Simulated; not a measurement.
Nudged elastic band run: ClH6PSi

Input:

```yaml
crystal:
  periodic: [false, false, false]
  atoms:
    - { symbol: Si, position_ang: [0.827477, 0.251376, -0.31803] }
    - { symbol: Cl, position_ang: [1.104216, -0.108254, 1.710253] }
    - { symbol: H, position_ang: [2.155629, 0.449274, -0.931103] }
    - { symbol: H, position_ang: [0.008955, 1.465676, -0.479141] }
    - { symbol: H, position_ang: [0.162782, -0.917649, -0.918929] }
    - { symbol: P, position_ang: [-3.054115, -0.435369, 1.31976] }
    - { symbol: H, position_ang: [-3.699571, -1.689663, 1.229173] }
    - { symbol: H, position_ang: [-4.212561, 0.287522, 1.68328] }
    - { symbol: H, position_ang: [-2.582314, -0.615013, 2.636736] }
basis:
  gaussian: { orbitals: def2-SVP }
hamiltonian:
  xc: hf
neb:
  order_check: false
  images: 5
  f_tol: 0.05
  max_iterations: 60
  spring: 20.0
  final_atoms:
    - { symbol: Si, position_ang: [-0.54813426, -0.01114572, -0.50440883] }
    - { symbol: Cl, position_ang: [0.4704286, 0.44427965, 3.79352467] }
    - { symbol: H, position_ang: [0.60584962, -0.89029908, -0.21564896] }
    - { symbol: H, position_ang: [-0.17943203, 1.40317872, -0.27683418] }
    - { symbol: H, position_ang: [-0.96541614, -0.19143625, -1.91380776] }
    - { symbol: P, position_ang: [-2.21338566, -0.53946901, 0.96282918] }
    - { symbol: H, position_ang: [-3.24371856, 0.20877567, 0.35479121] }
    - { symbol: H, position_ang: [-2.56530995, -1.7859642, 0.40286404] }
    - { symbol: H, position_ang: [-0.65038361, 0.04998022, 3.32868961] }
  initial_path:
    images:
      - { positions_ang: [[0.827477, 0.251376, -0.31803], [1.104216, -0.108254, 1.710253], [2.155629, 0.449274, -0.931103], [0.008955, 1.465676, -0.479141], [0.162782, -0.917649, -0.918929], [-3.054115, -0.435369, 1.31976], [-3.699571, -1.689663, 1.229173], [-4.212561, 0.287522, 1.68328], [-2.582314, -0.615013, 2.636736]] }
      - { positions_ang: [[0.54760081, 0.18727039, -0.21308668], [0.7328914, -0.04369499, 1.96572155], [1.89086182, 0.34699232, -0.78461529], [-0.2525396, 1.3766283, -0.48636228], [-0.09890006, -1.0048327, -0.77117755], [-2.82275072, -0.3182377, 1.14071716], [-3.48926952, -1.46818109, 0.81610743], [-3.60202746, 0.0254538, 1.83569922], [-2.19536867, -0.41349833, 2.42899543]] }
      - { positions_ang: [[0.26772461, 0.12316478, -0.10814336], [0.36156679, 0.02086402, 2.22119011], [1.62609465, 0.24471065, -0.63812758], [-0.5140342, 1.2875806, -0.49358356], [-0.36058213, -1.09201641, -0.6234261], [-2.59138644, -0.20110641, 0.96167433], [-3.27896804, -1.24669917, 0.40304186], [-2.99149391, -0.2366144, 1.98811843], [-1.80842334, -0.21198366, 2.22125486]] }
      - { positions_ang: [[-0.01215158, 0.05905917, -0.00320005], [-0.00975781, 0.08542303, 2.47665866], [1.36132747, 0.14242897, -0.49163987], [-0.77552879, 1.1985329, -0.50080484], [-0.62226419, -1.17920011, -0.47567464], [-2.36002215, -0.08397511, 0.78263149], [-3.06866656, -1.02521726, -0.01002371], [-2.38096037, -0.4986826, 2.14053765], [-1.42147801, -0.010469, 2.0135143]] }
      - { positions_ang: [[-0.19081247, 0.03565754, -0.17026964], [0.15030432, 0.2050419, 2.915614], [1.10950152, -0.20181371, -0.3996429], [-0.57682987, 1.26674817, -0.42614795], [-0.73664818, -0.84994549, -0.95505235], [-2.31114332, -0.23580641, 0.84269739], [-3.12701723, -0.61388628, 0.11158127], [-2.44241023, -0.92777646, 1.56131311], [-1.16444654, 0.00968074, 2.45190607]] }
      - { positions_ang: [[-0.36947336, 0.01225591, -0.33733923], [0.31036646, 0.32466078, 3.35456933], [0.85767557, -0.5460564, -0.30764593], [-0.37813095, 1.33496345, -0.35149107], [-0.85103216, -0.52069087, -1.43443005], [-2.26226449, -0.38763771, 0.90276328], [-3.1853679, -0.20255531, 0.23318624], [-2.50386009, -1.35687033, 0.98208858], [-0.90741508, 0.02983048, 2.89029784]] }
      - { positions_ang: [[-0.54813426, -0.01114572, -0.50440883], [0.4704286, 0.44427965, 3.79352467], [0.60584962, -0.89029908, -0.21564896], [-0.17943203, 1.40317872, -0.27683418], [-0.96541614, -0.19143625, -1.91380776], [-2.21338566, -0.53946901, 0.96282918], [-3.24371856, 0.20877567, 0.35479121], [-2.56530995, -1.7859642, 0.40286404], [-0.65038361, 0.04998022, 3.32868961]] }
```

Command:

```bash
$ dft run input.yaml --threads 1 --pin off --max-ram 2048MiB --backend cpu --events-out ev --progress --plain --runs-dir out
```

Output, in part (warnings, iteration lines, the closing report on the highest movable image, with atoms numbered from 0):

```
NEB end point (image 0): max|allowed force component| = 2.762e-2 eV/Å (the criterion of neb.relax_end_points is 1.000e-2)
NEB end point (image 6): max|allowed force component| = 2.083e-2 eV/Å (the criterion of neb.relax_end_points is 1.000e-2)
NEB iter   1: max|band force component| = 2.485e1 eV/Å  barrier→ = 9.9430 eV  barrier← = 9.0976 eV  Δτ_max = 0.1991 Å  (179 SCF iters)
NEB iter   2: max|band force component| = 8.190e0 eV/Å  barrier→ = 5.4490 eV  barrier← = 4.6035 eV  Δτ_max = 0.2000 Å  (133 SCF iters)
NEB iter   3: max|band force component| = 3.643e0 eV/Å  barrier→ = 4.3898 eV  barrier← = 3.5443 eV  Δτ_max = 0.2000 Å  (123 SCF iters)
NEB iter   4: max|band force component| = 1.489e0 eV/Å  barrier→ = 3.5974 eV  barrier← = 2.7519 eV  Δτ_max = 0.2000 Å  (123 SCF iters)
NEB iter   5: max|band force component| = 5.579e-1 eV/Å  barrier→ = 3.0445 eV  barrier← = 2.1990 eV  Δτ_max = 0.1985 Å  (115 SCF iters)
NEB iter   6: max|band force component| = 3.738e0 eV/Å  barrier→ = 2.7099 eV  barrier← = 1.8644 eV  Δτ_max = 0.1005 Å  (117 SCF iters)
NEB iter   7: max|band force component| = 1.004e0 eV/Å  barrier→ = 2.2963 eV  barrier← = 1.4508 eV  Δτ_max = 0.2000 Å  (107 SCF iters)
NEB iter   8: max|band force component| = 5.097e-1 eV/Å  barrier→ = 1.9153 eV  barrier← = 1.0698 eV  Δτ_max = 0.2000 Å  (114 SCF iters)
NEB iter   9: max|band force component| = 1.240e0 eV/Å  barrier→ = 1.7928 eV  barrier← = 0.9473 eV  CI = image 2  Δτ_max = 0.1953 Å  (110 SCF iters)
NEB iter  10: max|band force component| = 1.282e0 eV/Å  barrier→ = 1.7037 eV  barrier← = 0.8582 eV  CI = image 3  Δτ_max = 0.2000 Å  (109 SCF iters)
NEB iter  11: max|band force component| = 8.740e-1 eV/Å  barrier→ = 1.8503 eV  barrier← = 1.0048 eV  CI = image 3  Δτ_max = 0.2000 Å  (111 SCF iters)
NEB iter  12: max|band force component| = 1.046e0 eV/Å  barrier→ = 1.9515 eV  barrier← = 1.1061 eV  CI = image 3  Δτ_max = 0.2000 Å  (114 SCF iters)
NEB iter  13: max|band force component| = 1.407e0 eV/Å  barrier→ = 2.3912 eV  barrier← = 1.5457 eV  CI = image 3  Δτ_max = 0.2000 Å  (107 SCF iters)
NEB iter  14: max|band force component| = 1.728e0 eV/Å  barrier→ = 3.1101 eV  barrier← = 2.2646 eV  CI = image 3  Δτ_max = 0.0997 Å  (108 SCF iters)
NEB iter  15: max|band force component| = 1.646e0 eV/Å  barrier→ = 3.1661 eV  barrier← = 2.3207 eV  CI = image 3  Δτ_max = 0.2000 Å  (103 SCF iters)
NEB iter  16: max|band force component| = 1.401e0 eV/Å  barrier→ = 3.6055 eV  barrier← = 2.7601 eV  CI = image 3  Δτ_max = 0.2000 Å  (110 SCF iters)
NEB iter  17: max|band force component| = 8.394e-1 eV/Å  barrier→ = 3.8145 eV  barrier← = 2.9690 eV  CI = image 3  Δτ_max = 0.1562 Å  (113 SCF iters)
NEB iter  18: max|band force component| = 4.439e-1 eV/Å  barrier→ = 3.7478 eV  barrier← = 2.9023 eV  CI = image 3  Δτ_max = 0.1683 Å  (106 SCF iters)
NEB iter  19: max|band force component| = 4.978e-1 eV/Å  barrier→ = 3.7219 eV  barrier← = 2.8764 eV  CI = image 3  Δτ_max = 0.0834 Å  (108 SCF iters)
NEB iter  20: max|band force component| = 3.620e-1 eV/Å  barrier→ = 3.7087 eV  barrier← = 2.8632 eV  CI = image 3  Δτ_max = 0.0836 Å  (107 SCF iters)
NEB iter  21: max|band force component| = 2.714e-1 eV/Å  barrier→ = 3.7008 eV  barrier← = 2.8553 eV  CI = image 3  Δτ_max = 0.1666 Å  (106 SCF iters)
NEB iter  22: max|band force component| = 1.523e-1 eV/Å  barrier→ = 3.6954 eV  barrier← = 2.8499 eV  CI = image 3  Δτ_max = 0.0764 Å  (105 SCF iters)
NEB iter  23: max|band force component| = 8.191e-2 eV/Å  barrier→ = 3.6936 eV  barrier← = 2.8481 eV  CI = image 3  Δτ_max = 0.0333 Å  (108 SCF iters)
NEB iter  24: max|band force component| = 7.175e-2 eV/Å  barrier→ = 3.6931 eV  barrier← = 2.8476 eV  CI = image 3  Δτ_max = 0.0527 Å  (109 SCF iters)
NEB iter  25: max|band force component| = 2.024e-2 eV/Å  barrier→ = 3.6927 eV  barrier← = 2.8472 eV  CI = image 3  Δτ_max = 0.0000 Å  (237 SCF iters)
Total energy: -29720.62204142 eV, -1092.2127146610 hartree
Atom 0 at    -0.192360     0.031947    -0.086820 Å, force     0.011395    -0.003810     0.005330 eV/Å
Atom 1 at     0.285161    -0.868619     2.422573 Å, force     0.005310     0.003040     0.000493 eV/Å
Atom 2 at     0.647473     1.162871     0.297366 Å, force    -0.010787    -0.002286    -0.000760 eV/Å
Atom 3 at    -0.996775     0.415614    -1.273997 Å, force     0.006408     0.004038    -0.004491 eV/Å
Atom 4 at     0.364352    -1.286204    -0.382582 Å, force    -0.006114    -0.005141    -0.002256 eV/Å
Atom 5 at    -2.491364     0.386929     0.953059 Å, force    -0.019949     0.008590     0.013077 eV/Å
Atom 6 at    -3.072518    -0.726606     0.313575 Å, force     0.006744    -0.001435    -0.002763 eV/Å
Atom 7 at    -2.716595    -0.032945     2.277074 Å, force     0.005777     0.000089    -0.008116 eV/Å
Atom 8 at    -1.116876    -0.395087     1.411751 Å, force     0.001215    -0.003083    -0.000514 eV/Å
Dipole moment:    -0.556246     0.211788    -0.704920 e Å
```

It converged. Neighbouring images differ by up to 3.5 eV, so the band resolves the path poorly. Another band between the same ends (5 images) ends at a top of the same energy, where a vibrational analysis finds 1 clearly imaginary mode. The orbitals stay closed-shell, which can raise the energy where a bond breaks towards radicals; this wasn't checked here.

Final band (atoms are numbered from 1 in the order of the input):

```
image  path coordinate (Å)  energy (kJ/mol)  Si1–Cl2 (Å)  P6–H9 (Å)  Si1–P6 (Å)
    0                 0.00              0.0         2.08       1.41        4.27
    1                 2.39              1.7         2.08       1.41        4.95
    2                 4.78             17.1         2.08       1.41        3.99
    3                 7.16            356.3         2.71       1.65        2.55
    4                 9.72             89.7         3.93       3.66        2.28
    5                12.27             85.1         4.46       3.11        2.28
    6                14.83             81.6         4.44       2.90        2.28
```

Time of the run: 2.5 min on 1 thread of Arm Neoverse V2 (shared host), peak memory 0.15 GiB.
